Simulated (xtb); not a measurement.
# C2H4P+ (SMILES C1=C[PH2+]1) at GFN0-xTB

Wanted: energy and gradient of C2H4P+. 

Program for the calculation: xtb 6.7.1.

4 further runs of the same task are left out: 4 set aside as unsound or not needed.

**1. Starting point**

The species is C2H4P+ (7 atoms), meant as a singlet with charge +1. As SMILES, `C1=C[PH2+]1`. Geometry: relaxed at GFN2-xTB.

Bond lengths: C1–C2 1.328 Å, C1–P3 1.783 Å, C2–P3 1.782 Å, C1–H4 1.072 Å, C2–H5 1.072 Å, P3–H6 1.380 Å, P3–H7 1.380 Å. Some angles: C1–C2–P3 68.1°, C2–C1–P3 68.1°, C1–P3–C2 43.7°, C1–C2–H5 144.9°, P3–C2–H5 147.0°, C2–C1–H4 144.8°, P3–C1–H4 147.1°, C1–P3–H6 118.5°, C1–P3–H7 118.7°, C2–P3–H6 118.8°.

**2. Energy and forces at GFN0-xTB**

File start.xyz:

```xyz
7

C     -0.77847000    -0.56658000    -0.23463000
C     -0.24898000     0.50214000    -0.81850000
P      0.64132000     0.04145000     0.65533000
H     -1.56116000    -1.29737000    -0.28963000
H     -0.32863000     1.17953000    -1.64586000
H      0.43378000     0.76633000     1.81091000
H      1.84214000    -0.62551000     0.52238000
```

Started as:

```bash
$ xtb --chrg 1 --grad --gfn 0 -- start.xyz > out.txt 2> xtb.err
```

Standard output:

```text
* xtb version 6.7.1
   ID    Z sym.   atoms
    1    6 C      1, 2
    2   15 P      3
    3    1 H      4-7

           -------------------------------------------------
          |                Calculation Setup                |
           -------------------------------------------------

          program call               : xtb --chrg 1 --grad --gfn 0 -- start.xyz
          coordinate file            : start.xyz
          omp threads                :                     1

           -------------------------------------------------
          |                 G F N 0 - x T B                 |
           -------------------------------------------------

      * Hamiltonian:
        H0-scaling (s, p, d)           2.000000    2.486800    2.270000
        zeta-weighting                 1.000000
      * Dispersion:
        s8                             2.850000
        a1                             0.800000
        a2                             4.600000
        s9                             0.000000
      * Repulsion:
        kExp                           1.500000
        rExp                           1.000000
      * Coulomb:
        alpha                          0.000000
        third order                    atomic
        anisotropic                    false
      * Polar bond correction:
        rad-shift                      0.053700
        strength                      -0.012900
        en-exp                         3.484700
        en-scale                       0.509700

          ...................................................
          :                      SETUP                      :
          :.................................................:
          :  # basis functions                  26          :
          :  # atomic orbitals                  25          :
          :  # shells                           15          :
          :  # electrons                        16          :
          :  electronic temp.          300.0000000     K    :
          :  accuracy                    1.0000000          :
          :  -> integral cutoff          0.2500000E+02      :
          :  -> integral neglect         0.1000000E-07      :
          ...................................................
  Checking positiv definite overlap ...  done.

         #    Occupation            Energy/Eh            Energy/eV
      -------------------------------------------------------------
         1        2.0000           -0.6492611             -17.6673
         2        2.0000           -0.6097318             -16.5916
         3        2.0000           -0.5915675             -16.0974
         4        2.0000           -0.5504983             -14.9798
         5        2.0000           -0.5248081             -14.2808
         6        2.0000           -0.4803269             -13.0704
         7        2.0000           -0.4538097             -12.3488
         8        2.0000           -0.4261018             -11.5948 (HOMO)
         9                         -0.2701336              -7.3507 (LUMO)
        10                         -0.2482912              -6.7563
        11                         -0.1896673              -5.1611
        12                         -0.1696672              -4.6169
        13                         -0.1289050              -3.5077
       ...                                ...                  ...
        25                          0.9921557              26.9979
      -------------------------------------------------------------
                  HL-Gap            0.1559683 Eh            4.2441 eV
             Fermi-level            0.0000000 Eh            0.0000 eV

 EHT (total)                   0 d,  0 h,  0 min,  0.001 sec
 EHT setup                      ...        0 min,  0.000 sec (  2.465%)
 Coordination number            ...        0 min,  0.000 sec (  1.561%)
 EEQ model density              ...        0 min,  0.000 sec (  1.611%)
 D4 Dispersion                  ...        0 min,  0.000 sec (  7.102%)
 Integral evaluation            ...        0 min,  0.000 sec ( 23.803%)
 Cholesky factorization         ...        0 min,  0.000 sec (  3.613%)
 Zeroth order Hamiltonian       ...        0 min,  0.000 sec ( 16.277%)
 Gradient calculation           ...        0 min,  0.000 sec ( 38.746%)

         :::::::::::::::::::::::::::::::::::::::::::::::::::::
         ::                     SUMMARY                     ::
         :::::::::::::::::::::::::::::::::::::::::::::::::::::
         :: total energy              -7.054827896220 Eh    ::
         :: gradient norm              0.037569757111 Eh/a0 ::
         :: HOMO-LUMO gap              4.244112296095 eV    ::
         ::.................................................::
         :: H0 energy                 -8.572210720167 Eh    ::
         :: repulsion energy           0.149224580558 Eh    ::
         :: electrostat energy         1.369206433197 Eh    ::
         :: -> Gsolv                   0.000000000000 Eh    ::
         ::    -> Gsasa                0.000000000000 Eh    ::
         ::    -> Gshift               0.000000000000 Eh    ::
         :: dispersion energy         -0.001048189808 Eh    ::
         :: short-range corr.          0.000000000000 Eh    ::
         :: add. restraining           0.000000000000 Eh    ::
         :: total charge               1.000000000000 e     ::
         :::::::::::::::::::::::::::::::::::::::::::::::::::::

           -------------------------------------------------
          |                Property Printout                |
           -------------------------------------------------

    * Orbital Energies and Occupations

         #    Occupation            Energy/Eh            Energy/eV
      -------------------------------------------------------------
         1        2.0000           -0.6492611             -17.6673
         2        2.0000           -0.6097318             -16.5916
         3        2.0000           -0.5915675             -16.0974
         4        2.0000           -0.5504983             -14.9798
         5        2.0000           -0.5248081             -14.2808
         6        2.0000           -0.4803269             -13.0704
         7        2.0000           -0.4538097             -12.3488
         8        2.0000           -0.4261018             -11.5948 (HOMO)
         9                         -0.2701336              -7.3507 (LUMO)
        10                         -0.2482912              -6.7563
        11                         -0.1896673              -5.1611
        12                         -0.1696672              -4.6169
        13                         -0.1289050              -3.5077
        14                         -0.1240653              -3.3760
        15                         -0.1158230              -3.1517
        16                         -0.0712706              -1.9394
        17                         -0.0573797              -1.5614
        18                         -0.0172089              -0.4683
        19                          0.1319879               3.5916
       ...                                ...                  ...
        25                          0.9921557              26.9979
      -------------------------------------------------------------
                  HL-Gap            0.1559683 Eh            4.2441 eV
             Fermi-level            0.0000000 Eh            0.0000 eV

     #   Z          covCN         q      C6AA      α(0)
     1   6          2.834    -0.063    31.180     9.121
     2   6          2.834    -0.063    31.176     9.121
     3  15          3.809     0.243   153.311    22.187
     4   1          0.926     0.276     0.785     1.386
     5   1          0.926     0.276     0.785     1.386
     6   1          0.977     0.166     1.286     1.772
     7   1          0.977     0.166     1.286     1.772

 Mol. C6AA /au·bohr⁶  :        758.235365
 Mol. C8AA /au·bohr⁸  :      27538.024696
 Mol. α(0) /au        :         46.744432

Wiberg/Mayer (AO) data.
largest (>0.10) Wiberg bond orders for each atom

 ---------------------------------------------------------------------------
     #   Z sym  total        # sym  WBO       # sym  WBO       # sym  WBO
 ---------------------------------------------------------------------------
     1   6      3.959 --     2      1.846     3      1.106     4      0.959
     2   6      3.960 --     1      1.846     3      1.106     5      0.959
     3  15      4.095 --     1      1.106     2      1.106     6      0.915
                             7      0.915
     4   1      0.990 --     1      0.959
     5   1      0.990 --     2      0.959
     6   1      0.980 --     3      0.915
     7   1      0.980 --     3      0.915
 ---------------------------------------------------------------------------

Topologies differ in total number of bonds
Writing topology from bond orders to xtbtopo.mol

 dipole moment from electron density (au)
     X       Y       Z
   0.9917   0.0662   1.0111  total (Debye):    3.604

           -------------------------------------------------
          | TOTAL ENERGY               -7.054827896220 Eh   |
          | GRADIENT NORM               0.037569757111 Eh/α |
          | HOMO-LUMO GAP               4.244112296095 eV   |
           -------------------------------------------------

------------------------------------------------------------------------
------------------------------------------------------------------------
 total:
 * wall-time:     0 d,  0 h,  0 min,  0.009 sec
 *  cpu-time:     0 d,  0 h,  0 min,  0.009 sec
 * ratio c/w:     1.000 speedup
 SCF:
 * wall-time:     0 d,  0 h,  0 min,  0.001 sec
 *  cpu-time:     0 d,  0 h,  0 min,  0.001 sec
 * ratio c/w:     0.999 speedup
```

Standard error:

```text
normal termination of xtb
```

Wall time 0.021 s (1 thread of Arm Neoverse V1, shared host).

**3. Summary of results**

At GFN0-xTB:

```
                      quantity         value
                  total energy   -7.05483 Eh
                   HOMO energy     -11.59 eV
                   LUMO energy      -7.35 eV
                 HOMO–LUMO gap       4.24 eV
             dispersion energy  -2.75 kJ/mol
      largest force on an atom    1.215 eV/Å
mean polarisability (D4 model)    46.7 bohr³
```

**Reading.** The largest force is 1.21 eV/Å: the shape isn't a stationary point for this species at this level.
